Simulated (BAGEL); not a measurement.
**C4H9N (pyrrolidine): HF/def2-SVP (density fitting with cc-pvqz-jkfit)**

Aim: the vertical ionisation energy of C4H9N (pyrrolidine) at HF/def2-SVP (density fitting with cc-pvqz-jkfit), from 2 runs. 

Program for the calculation: BAGEL 1.2.2.

1 further run of the same task is left out (set aside as unsound or not needed).

### Step 1. The system as given

The species is C4H9N (14 atoms), meant as a singlet with charge 0. SMILES: `C1CCNC1`. The shape is that of a PBE0-D4/def2-TZVP optimisation. This is one conformer, not always the lowest.

Bond lengths: C1–C2 1.542 Å, C2–C3 1.539 Å, C3–N4 1.457 Å, C1–C5 1.540 Å, N4–C5 1.457 Å, C1–H6 1.092 Å, C1–H7 1.092 Å, C2–H8 1.093 Å, C2–H9 1.092 Å, C3–H10 1.096 Å, C3–H11 1.091 Å, N4–H12 1.014 Å, C5–H13 1.096 Å, C5–H14 1.091 Å. Some angles: C1–C2–C3 104.1°, C2–C1–C5 104.1°, C2–C3–N4 106.9°, C3–N4–C5 103.8°, C1–C5–N4 107.0°, C1–C2–H8 110.7°, C1–C2–H9 112.5°, C3–C2–H8 110.5°, C3–C2–H9 112.0°, C2–C1–H6 110.7°.

### Step 2. A single-point energy at HF/def2-SVP (density fitting with cc-pvqz-jkfit)

Contents of input.json:

```json
{ "bagel" : [

{
  "title" : "molecule",
  "basis" : "svp",
  "df_basis" : "cc-pvqz-jkfit",
  "angstrom" : true,
  "geometry" : [
    { "atom" : "C", "xyz" : [      -0.896720,       0.727540,       0.235160 ] },
    { "atom" : "C", "xyz" : [       0.029810,      -0.068610,       1.175890 ] },
    { "atom" : "C", "xyz" : [       1.076120,      -0.691140,       0.233730 ] },
    { "atom" : "N", "xyz" : [       0.474090,      -0.744320,      -1.092030 ] },
    { "atom" : "C", "xyz" : [      -0.310240,       0.481420,      -1.167640 ] },
    { "atom" : "H", "xyz" : [      -1.921630,       0.353890,       0.294310 ] },
    { "atom" : "H", "xyz" : [      -0.929530,       1.790570,       0.482560 ] },
    { "atom" : "H", "xyz" : [      -0.528270,      -0.849790,       1.697480 ] },
    { "atom" : "H", "xyz" : [       0.490260,       0.560170,       1.940710 ] },
    { "atom" : "H", "xyz" : [       1.962090,      -0.048770,       0.180180 ] },
    { "atom" : "H", "xyz" : [       1.411330,      -1.681070,       0.547920 ] },
    { "atom" : "H", "xyz" : [      -0.153090,      -1.540170,      -1.137100 ] },
    { "atom" : "H", "xyz" : [       0.363570,       1.300810,      -1.441270 ] },
    { "atom" : "H", "xyz" : [      -1.067800,       0.409480,      -1.949900 ] }
  ]
},

{ "title" : "hf", "charge" : 0 },

{ "title" : "print", "file" : "orbitals.molden", "orbitals" : true }

]}
```

Launch:

```bash
BAGEL_NUM_THREADS=1 BAGEL input.json > input.out
```

Log:

```text
* using 1 threads per process

  ===============================================================
  ===============================================================

  *** Geometry ***

  { "atom" : "C", "xyz" : [     -1.694555,      1.374851,      0.444388 ] },
  { "atom" : "C", "xyz" : [      0.056333,     -0.129654,      2.222110 ] },
  { "atom" : "C", "xyz" : [      2.033572,     -1.306065,      0.441686 ] },
  { "atom" : "N", "xyz" : [      0.895900,     -1.406561,     -2.063638 ] },
  { "atom" : "C", "xyz" : [     -0.586269,      0.909752,     -2.206520 ] },
  { "atom" : "H", "xyz" : [     -3.631354,      0.668755,      0.556165 ] },
  { "atom" : "H", "xyz" : [     -1.756557,      3.383687,      0.911906 ] },
  { "atom" : "H", "xyz" : [     -0.998286,     -1.605870,      3.207772 ] },
  { "atom" : "H", "xyz" : [      0.926457,      1.058568,      3.667410 ] },
  { "atom" : "H", "xyz" : [      3.707813,     -0.092162,      0.340491 ] },
  { "atom" : "H", "xyz" : [      2.667027,     -3.176762,      1.035419 ] },
  { "atom" : "H", "xyz" : [     -0.289298,     -2.910499,     -2.148808 ] },
  { "atom" : "H", "xyz" : [      0.687048,      2.458175,     -2.723606 ] },
  { "atom" : "H", "xyz" : [     -2.017850,      0.773805,     -3.684777 ] },

  Number of auxiliary basis functions:      989

  Since a DF basis is specified, we compute 2- and 3-index integrals:
    o Being stored without compression. Storage requirement is 0.105 GB

  Number of basis functions:      115
  Number of electrons      :       40

    * METHOD: MOLECULE                             1.19

  *** RHF ***

  === Nuclear Repulsion ===
   190.7127669740

      * DIIS with orbital gradients will be used.

  === RHF iteration (svp) ===
      0       -210.81177686          0.01311526           0.22
      1       -210.95871990          0.00664517           0.22
      2       -210.98973405          0.00146424           0.24
      3       -210.99197184          0.00020134           0.22
      4       -210.99201812          0.00007391           0.22
      5       -210.99202399          0.00001848           0.22
      6       -210.99202465          0.00000547           0.22
      7       -210.99202471          0.00000155           0.22
      8       -210.99202471          0.00000045           0.24
      9       -210.99202471          0.00000013           0.22
     10       -210.99202471          0.00000005           0.22
     11       -210.99202471          0.00000002           0.22
     12       -210.99202471          0.00000000           0.22
    * SCF iteration converged.

    * Permanent dipole moment:
           (    0.391887,     0.007755,    -0.381859) a.u.

    * METHOD: HF                                   3.33

    * METHOD: PRINT                                0.02

  ===============================================================
```

Run time: 4.8 s. Hardware: 1 thread of Arm Neoverse V2, shared host; peak memory 0.29 GiB.

### Step 3. The doublet cation, same level

Contents of hf.json:

```json
{ "bagel" : [

{
  "title" : "molecule",
  "basis" : "svp",
  "df_basis" : "cc-pvqz-jkfit",
  "angstrom" : true,
  "geometry" : [
    { "atom" : "C", "xyz" : [      -0.896720,       0.727540,       0.235160 ] },
    { "atom" : "C", "xyz" : [       0.029810,      -0.068610,       1.175890 ] },
    { "atom" : "C", "xyz" : [       1.076120,      -0.691140,       0.233730 ] },
    { "atom" : "N", "xyz" : [       0.474090,      -0.744320,      -1.092030 ] },
    { "atom" : "C", "xyz" : [      -0.310240,       0.481420,      -1.167640 ] },
    { "atom" : "H", "xyz" : [      -1.921630,       0.353890,       0.294310 ] },
    { "atom" : "H", "xyz" : [      -0.929530,       1.790570,       0.482560 ] },
    { "atom" : "H", "xyz" : [      -0.528270,      -0.849790,       1.697480 ] },
    { "atom" : "H", "xyz" : [       0.490260,       0.560170,       1.940710 ] },
    { "atom" : "H", "xyz" : [       1.962090,      -0.048770,       0.180180 ] },
    { "atom" : "H", "xyz" : [       1.411330,      -1.681070,       0.547920 ] },
    { "atom" : "H", "xyz" : [      -0.153090,      -1.540170,      -1.137100 ] },
    { "atom" : "H", "xyz" : [       0.363570,       1.300810,      -1.441270 ] },
    { "atom" : "H", "xyz" : [      -1.067800,       0.409480,      -1.949900 ] }
  ]
},

{
  "title" : "uhf",
  "charge" : 1,
  "nopen" : 1
},

{
  "title" : "print",
  "file" : "orbitals.molden",
  "orbitals" : true
}

]}
```

Launch:

```bash
BAGEL_NUM_THREADS=1 BAGEL hf.json > hf.out
```

Log:

```text
* using 1 threads per process

  ===============================================================
  ===============================================================

  *** Geometry ***

  { "atom" : "C", "xyz" : [     -1.694555,      1.374851,      0.444388 ] },
  { "atom" : "C", "xyz" : [      0.056333,     -0.129654,      2.222110 ] },
  { "atom" : "C", "xyz" : [      2.033572,     -1.306065,      0.441686 ] },
  { "atom" : "N", "xyz" : [      0.895900,     -1.406561,     -2.063638 ] },
  { "atom" : "C", "xyz" : [     -0.586269,      0.909752,     -2.206520 ] },
  { "atom" : "H", "xyz" : [     -3.631354,      0.668755,      0.556165 ] },
  { "atom" : "H", "xyz" : [     -1.756557,      3.383687,      0.911906 ] },
  { "atom" : "H", "xyz" : [     -0.998286,     -1.605870,      3.207772 ] },
  { "atom" : "H", "xyz" : [      0.926457,      1.058568,      3.667410 ] },
  { "atom" : "H", "xyz" : [      3.707813,     -0.092162,      0.340491 ] },
  { "atom" : "H", "xyz" : [      2.667027,     -3.176762,      1.035419 ] },
  { "atom" : "H", "xyz" : [     -0.289298,     -2.910499,     -2.148808 ] },
  { "atom" : "H", "xyz" : [      0.687048,      2.458175,     -2.723606 ] },
  { "atom" : "H", "xyz" : [     -2.017850,      0.773805,     -3.684777 ] },

  Number of auxiliary basis functions:      989

  Since a DF basis is specified, we compute 2- and 3-index integrals:
    o Being stored without compression. Storage requirement is 0.105 GB

  Number of basis functions:      115
  Number of electrons      :       40

    * METHOD: MOLECULE                             1.20

  *** Open-shell HF ***

  === Nuclear Repulsion ===
   190.7127669740

      * DIIS with orbital gradients will be used.

  === UHF iteration (svp) ===
      0       -210.54286390          0.02030491           0.43
      1       -210.67880534          0.00769120           0.46
      2       -210.70054913          0.00377744           0.42
      3       -210.70635364          0.00158879           0.42
      4       -210.70969165          0.00058459           0.45
      5       -210.71042204          0.00021091           0.43
      6       -210.71051292          0.00011580           0.43
      7       -210.71053945          0.00006738           0.43
      8       -210.71055139          0.00001350           0.43
      9       -210.71055176          0.00000528           0.43
     10       -210.71055182          0.00000233           0.43
     11       -210.71055184          0.00000080           0.44
     12       -210.71055184          0.00000039           0.43
     13       -210.71055184          0.00000017           0.46
     14       -210.71055184          0.00000008           0.43
     15       -210.71055184          0.00000004           0.42
     16       -210.71055184          0.00000002           0.42
     17       -210.71055184          0.00000001           0.42
    * SCF iteration converged.

    * S^2 (UHF) is 0.7614

    * Permanent dipole moment:
           (   -0.110823,     0.577886,     0.593117) a.u.

    * METHOD: UHF                                  8.26

    * METHOD: PRINT                                0.02

  ===============================================================
```

It took 9.9 s on 1 thread of Arm Neoverse V2, shared host; peak memory 0.29 GiB.

### Step 4. Outcome

At HF/def2-SVP (density fitting with cc-pvqz-jkfit):

```
                                          quantity          value
                       singlet C4H9N: total energy  -210.99202 Eh
                      singlet C4H9N: dipole moment         1.39 D
                        singlet C4H9N: HOMO energy      -10.13 eV
                        singlet C4H9N: LUMO energy        4.51 eV
                      singlet C4H9N: HOMO–LUMO gap       14.64 eV
                      doublet cation: total energy  -210.71055 Eh
                              doublet cation: ⟨S²⟩          0.761
vertical ionisation energy (to the doublet cation)       7.659 eV
```

What this shows: The vertical ionisation energy comes to 7.66 eV (177 kcal/mol). The negative HOMO energy of the first species, 10.13 eV, lies 2.47 eV above that difference.
